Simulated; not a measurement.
# singlet CN+ at 6 levels

We compute a comparison of 6 runs (PBE0/6-31G, revPBE/6-31G, MP2/3-21G, BCCD(T)/3-21G, CCSDTQ/6-31G, CCSD/3-21G) of singlet CN+. 

Program for the calculation: unnamed code.

**1. The molecule**

The species is CN+ (2 atoms), typed as a singlet with charge +1. As SMILES of the parent species, `[C]#N`. The coordinates come from a PBE0-D4/def2-TZVP relaxation. That shape belongs to the parent species and isn't relaxed for this state.

Bond lengths: C1–N2 1.160 Å.

**2. The energy at PBE0/6-31G (run 1)**

run.yaml

```yaml
crystal:
  periodic: [false, false, false]
  atoms:
    - {symbol: C, position_ang: [0.495600, -0.160400, 0.255200]}
    - {symbol: N, position_ang: [-0.495600, 0.160400, -0.255200]}
basis:
  gaussian:
    orbitals: 6-31G
total_charge: 1
hamiltonian:
  xc: {name: PBE0}
accuracy: high
```

Command:

```bash
$ dft run run.yaml --threads 1 --pin off --max-ram 2610MiB --events-out events.jsonl --progress --plain --runs-dir runs
```

Standard output:

```text
Warning: RAYON_NUM_THREADS=1 ignored (pool sized by the plan → 1); use --threads N
Functional definition: PBE0
  name "PBE0"
  parameter a = 0.25
  parameter kappa = 0.804
  parameter beta = 0.06672455060314922
  exchange = (1 - a)*pbe_x(kappa = kappa, mu = beta*pi^2/3) + a*exact_x
  correlation = pbe_c(beta = beta)
414 factors; integrals over basis functions are off by at most 2.6e-9 eV
mean field evaluation 1: about -2485.9499 eV, gradient 9.0e1 eV
mean field evaluation 2: about -2384.4243 eV, gradient 1.8e2 eV
mean field evaluation 4: about -2503.2386 eV, gradient 1.5e1 eV
mean field evaluation 8: about -2503.6823 eV, gradient 2.0e-1 eV
mean field evaluation 16: about -2503.6816 eV, gradient 3.3e-8 eV
mean field -2503.68159522 eV, -92.0086015679 hartree, gradient 2.9e-8 eV, S^2 0.000000; 0 other end points of the search recorded, 0 dependent functions left out
reference -2503.68159618 eV, -92.0086016033 hartree; 6, 6 occupied and 12, 12 virtual orbitals, 414 factors
Total energy: -2503.68159618 eV, -92.0086016033 hartree
```

It took 0.38 s on 1 thread of Intel Xeon Platinum 8375C at 2.90GHz (Ice Lake), shared host.

**3. A single-point energy at revPBE/6-31G (run 2)**

run.yaml

```yaml
crystal:
  periodic: [false, false, false]
  atoms:
    - {symbol: C, position_ang: [0.495600, -0.160400, 0.255200]}
    - {symbol: "N", position_ang: [-0.495600, 0.160400, -0.255200]}
basis:
  gaussian:
    orbitals: 6-31G
hamiltonian:
  xc: {name: revPBE}
total_charge: 1
accuracy: high
```

Command:

```bash
$ dft run run.yaml --threads 1 --pin off --max-ram 2610MiB --events-out events.jsonl --progress --plain --runs-dir runs
```

Standard output:

```text
Warning: RAYON_NUM_THREADS=1 ignored (pool sized by the plan → 1); use --threads N
Functional definition: revPBE
  name "revPBE"
  parameter kappa = 1.245
[... 1 set-up line as earlier in the session ...]
  exchange = pbe_x(kappa = kappa, mu = beta*pi^2/3)
[... 1 set-up line as earlier in the session ...]
414 factors; integrals over basis functions are off by at most 2.6e-9 eV
mean field evaluation 1: about -2483.2547 eV, gradient 1.0e2 eV
mean field evaluation 2: about -2361.5755 eV, gradient 1.8e2 eV
mean field evaluation 4: about -2504.7894 eV, gradient 3.5e1 eV
mean field evaluation 8: about -2506.7180 eV, gradient 1.3e1 eV
mean field evaluation 16: about -2507.0847 eV, gradient 3.4e-4 eV
mean field -2507.08467156 eV, -92.1336623170 hartree, gradient 4.0e-8 eV, S^2 0.000000; 0 other end points of the search recorded, 0 dependent functions left out
reference -2507.08467315 eV, -92.1336623754 hartree; 6, 6 occupied and 12, 12 virtual orbitals, 414 factors
Total energy: -2507.08467315 eV, -92.1336623754 hartree
```

Run time: 0.4 s. Hardware: 1 thread of Intel Xeon Platinum 8375C at 2.90GHz (Ice Lake), shared host.

Runs 3 to 5 aren't shown in full; the table further down has their settings and results.

**4. The energy at CCSD/3-21G (run 6)**

Changes to run.yaml since step 3:

```diff
@@ -6,7 +6,6 @@
 basis:
-  gaussian:
-    orbitals: 6-31G
-hamiltonian:
-  xc: {name: revPBE}
+  gaussian: {orbitals: 3-21G.json}
+accuracy: high
 total_charge: 1
-accuracy: high
+scf: {omitted_lower_state_checks: [cluster_reference, increment]}
+correlation: {method: ccsd, frozen_orbitals: {C: 1, "N": 1}}
```

The basis set 3-21G is read from a file made from the Basis Set Exchange's data (not shown).

Command:

```bash
$ dft run run.yaml --threads 1 --pin off --max-ram 2610MiB --events-out events.jsonl --progress --plain --runs-dir runs
```

Standard output, shortened:

```text
Warning: RAYON_NUM_THREADS=1 ignored (pool sized by the plan → 1); use --threads N
Functional definition: HF
  name "HF"
[...]
394 factors; integrals over basis functions are off by at most 4.9e-9 eV
[...]
mean field -2478.57823702 eV, -91.0860701700 hartree, gradient 2.4e-8 eV, S^2 0.000000; 8 other end points of the search recorded, 0 dependent functions left out; unrestricted orbitals would lower it
2 core orbitals not correlated: weight in the atoms' cores, before any rotation towards them, 1.000 or more for the frozen orbitals, at most 0.000 for the correlated occupied ones
reference -2478.57823702 eV, -91.0860701700 hartree; 4, 4 occupied and 12, 12 virtual orbitals, 394 factors
second order -8.11012434 eV of doubles, -0.00000000 eV of singles
cycle   1  -6.15907619 eV  change     2.0e0 eV  update   2.7e-1
[...]
cycle  25  -8.13784816 eV  change   2.4e-10 eV  update  1.1e-10
Total energy: -2486.71608518 eV, -91.3851305738 hartree
Checks for a lower state left out: cluster_reference, increment
```

It took 0.26 s on 1 thread of Intel Xeon Platinum 8375C at 2.90GHz (Ice Lake), shared host.

**5. All runs side by side**

| run | level | frozen core orbitals | energy (Eh) | wall time |
| --- | --- | --- | --- | --- |
| 1 | PBE0/6-31G | – | -92.008602 | 0.38 s |
| 2 | revPBE/6-31G | – | -92.133662 | 0.4 s |
| 3 | MP2/3-21G | 2 | -91.384112 | 0.2 s |
| 4 | BCCD(T)/3-21G | 2 | -91.416066 | 0.34 s |
| 5 | CCSDTQ/6-31G | 2 | -91.886329 | 6 s |
| 6 | CCSD/3-21G | 2 | -91.385131 | 0.26 s |

**6. What came out**

| quantity | value |
| --- | --- |
| run 6: total energy | -91.38513 Eh |
| run 6: correlation energy (2 core orbitals frozen) | -299.1 mEh |
| run 6: T1 diagnostic | 0.093 |

In words: Totals of different functionals can't be ranked against each other. All runs together took 7.6 s, the longest 6 s.
